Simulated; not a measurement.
**How the bulk modulus of rhombohedral A7 As moves with the method**

Task: Put these levels in order of the bulk modulus that they give for rhombohedral A7 As, smallest first: LDA, PBE, PBEsol, r²SCAN.

Result: r²SCAN (6.3 GPa), PBE (22.9 GPa), PBEsol (49.4 GPa), LDA (55.0 GPa)

Unless a cell is named, each level is at its own relaxed cell (LDA 20.38, PBE 22.79, PBEsol 20.87, r²SCAN 28.45 Å³/atom). The r²SCAN relaxation ended in a different state from the others: its layers lie far apart (c = 15.30 Å, against 10.91 Å under PBE) and it has a gap of 0.63 eV, while the other three levels give a semimetal, as arsenic is. Its small modulus is that of these weakly held layers; whether r²SCAN also has a denser minimum wasn't tested.

LDA, PBEsol, r²SCAN, PBE: the cell comes from a level without a dispersion term, which matters for the spacing of layers, chains or molecules. Each level is taken at its own relaxed cell. Cutoffs differ between the levels. The program's density-functional and Hartree–Fock values are scalar-relativistic unless marked +SOC, with PAW data made under PBE.
